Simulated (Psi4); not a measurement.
# P3H3 (cyclo-(PH)3) at TPSS/heavy-aug-cc-pVDZ (sweep point 3)

What is the vertical ionisation energy of P3H3 (cyclo-(PH)3) at TPSS/heavy-aug-cc-pVDZ (sweep point 3)? 

The calculation is run with Psi4 1.11.

## (1) Starting point

P3H3: 6 atoms, total charge 0, spin state singlet. The shape is that of a GFN2-xTB optimisation.

Bond lengths: P1–P2 2.199 Å, P1–P3 2.168 Å, P2–P3 2.168 Å, P1–H4 1.401 Å, P2–H5 1.401 Å, P3–H6 1.401 Å. Angles: P1–P2–P3 59.5°, P2–P1–P3 59.5°, P1–P3–P2 60.9°, P1–P2–H5 97.4°, P3–P2–H5 94.1°, P2–P1–H4 97.4°, P3–P1–H4 94.1°, P1–P3–H6 93.9°, P2–P3–H6 93.9°.

## (2) A single-point energy at TPSS/heavy-aug-cc-pVDZ (sweep point 3)

Input file job.in:

```
memory 1.6 GB

molecule {
  P      1.079820    -0.436260     0.558450
  P     -0.155940     1.281560    -0.039180
  P     -0.438170    -0.654020    -0.974030
  H      0.251790    -0.903660     1.587250
  H     -1.185550     1.094390     0.892150
  H      0.448060    -0.382020    -2.024650
  units angstrom
  symmetry c1
}

set {
  basis heavy-aug-cc-pVDZ
  puream true
  scf_type pk
  dft_radial_points 99
  dft_spherical_points 590
}

energy("tpss")
print_variables()
```

Command:

```console
$ psi4 -i job.in -o job.out -n 1
```

job.out:

```text
[...]
  Running in c1 symmetry.
[...]
  Nuclear repulsion =  199.171741553215043
[...]
  Multiplicity = 1
[...]
  Nalpha       = 24
  Nbeta        = 24
[...]
    Number of basis functions: 96
[...]
   @RKS iter   1: -1025.82493700102691    7.00573e-02   4.19101e-03 ADIIS/DIIS
[...]
   @RKS iter   8: -1025.94308088382218   -1.97760e-07   5.55815e-07 DIIS
[...]
    Orbital Energies [Eh]
    ---------------------
    Doubly Occupied:
       1A    -76.629295     2A    -76.629193     3A    -76.629192
       4A     -6.389541     5A     -6.389221     6A     -6.389211
       7A     -4.569237     8A     -4.568898     9A     -4.568874
      10A     -4.566854    11A     -4.566516    12A     -4.566414
      13A     -4.564972    14A     -4.564413    15A     -4.564347
      16A     -0.703656    17A     -0.529731    18A     -0.528408
      19A     -0.384791    20A     -0.351181    21A     -0.304088
      22A     -0.260875    23A     -0.248935    24A     -0.239409
[...]
  @RKS Final Energy: -1025.94308088382218
   => Energetics <=
    Nuclear Repulsion Energy =            199.1717415532150426
    One-Electron Energy =               -1814.4971288820474911
    Two-Electron Energy =                 660.3344323120984427
    DFT Exchange-Correlation Energy =     -70.9521258670882702
    Empirical Dispersion Energy =           0.0000000000000000
    VV10 Nonlocal Energy =                  0.0000000000000000
    Total Energy =                      -1025.9430808838221765
[...]
 Multipole Moments:
 ------------------------------------------------------------------------------------
     Multipole            Electronic (a.u.)      Nuclear  (a.u.)        Total (a.u.)
 ------------------------------------------------------------------------------------
 L = 1.  Multiply by 2.5417464519 to convert [e a0] to [Debye]
 Dipole X            :          0.7478556           -0.9101347           -0.1622791
 Dipole Y            :          0.2881900           -0.3584380           -0.0702480
 Dipole Z            :         -0.7185935            0.8521392            0.1335458
 Magnitude           :                                                    0.2215937
[...]
```

Wall time 37 s (1 thread of Intel Xeon Platinum 8488C (Sapphire Rapids), shared host); peak memory 0.93 GiB.

## (3) The doublet cation, same level

Input file h3p3.in:

```
memory 1600 mb

molecule mol {
  1 2
  P      1.079820    -0.436260     0.558450
  P     -0.155940     1.281560    -0.039180
  P     -0.438170    -0.654020    -0.974030
  H      0.251790    -0.903660     1.587250
  H     -1.185550     1.094390     0.892150
  H      0.448060    -0.382020    -2.024650
  symmetry c1
}

set {
  basis heavy-aug-cc-pVDZ
  reference uks
  puream true
  scf_type pk
  dft_radial_points 99
  dft_spherical_points 590
  maxiter 150
}

energy_value, wavefunction = energy('tpss', return_wfn=True)
print_variables()
```

Command:

```console
$ psi4 -n 1 h3p3.in h3p3.out
```

h3p3.out:

```text
[...]
  Running in c1 symmetry.
[...]
  Nuclear repulsion =  199.171741553215043
[...]
  Multiplicity = 2
[...]
  Nalpha       = 24
  Nbeta        = 23
[...]
    Number of basis functions: 96
[...]
   @UKS iter   1: -1025.54470298587626    3.50291e-01   2.95402e-03 DIIS/ADIIS
[...]
   @UKS iter  11: -1025.59877559534743   -5.16936e-08   8.67730e-07 DIIS
[...]
   @S^2 Observed:                7.568205457E-01
[...]
    Orbital Energies [Eh]
    ---------------------
    Alpha Occupied:
       1A    -76.882169     2A    -76.882163     3A    -76.865906
       4A     -6.640020     5A     -6.640008     6A     -6.624618
       7A     -4.820836     8A     -4.820717     9A     -4.818167
      10A     -4.817971    11A     -4.815274    12A     -4.815195
      13A     -4.805836    14A     -4.803035    15A     -4.798005
      16A     -0.939033    17A     -0.765321    18A     -0.755809
      19A     -0.613874    20A     -0.576142    21A     -0.533388
      22A     -0.491699    23A     -0.487234    24A     -0.471067
    Alpha Virtual:
      25A     -0.276644    26A     -0.250153    27A     -0.245438
[...]
  @UKS Final Energy: -1025.59877559534743
   => Energetics <=
    Nuclear Repulsion Energy =            199.1717415532150426
    One-Electron Energy =               -1803.0496262299304817
    Two-Electron Energy =                 648.9377038371369508
    DFT Exchange-Correlation Energy =     -70.6585947557689025
    Empirical Dispersion Energy =           0.0000000000000000
    VV10 Nonlocal Energy =                  0.0000000000000000
    Total Energy =                      -1025.5987755953474334
[...]
 Multipole Moments:
 ------------------------------------------------------------------------------------
     Multipole            Electronic (a.u.)      Nuclear  (a.u.)        Total (a.u.)
 ------------------------------------------------------------------------------------
 L = 1.  Multiply by 2.5417464519 to convert [e a0] to [Debye]
 Dipole X            :          0.9055533           -0.9101347           -0.0045813
 Dipole Y            :          0.4656530           -0.3584380            0.1072151
 Dipole Z            :         -0.5343150            0.8521392            0.3178242
 Magnitude           :                                                    0.3354524
[...]
```

It took 62 s on 1 thread of Intel Xeon Platinum 8488C (Sapphire Rapids), shared host; peak memory 0.93 GiB.

## (4) Summary of results

Level: TPSS/heavy-aug-cc-pVDZ (sweep point 3).

| quantity | value |
| --- | --- |
| singlet P3H3: total energy | -1025.94308 Eh |
| singlet P3H3: dipole moment | 0.56 D |
| singlet P3H3: HOMO energy | -6.51 eV |
| singlet P3H3: LUMO energy | -1.37 eV |
| singlet P3H3: HOMO–LUMO gap | 5.14 eV |
| doublet cation: total energy | -1025.59878 Eh |
| doublet cation: HOMO energy (highest over α and β) | -12.54 eV |
| doublet cation: LUMO energy (lowest over α and β) | -12.24 eV |
| doublet cation: ⟨S²⟩ | 0.757 |
| vertical ionisation energy (to the doublet cation) | 9.369 eV |

The vertical ionisation energy comes to 9.37 eV (904 kJ/mol). −ε(HOMO) before ionisation, 6.51 eV, is 2.85 eV below this ionisation energy.
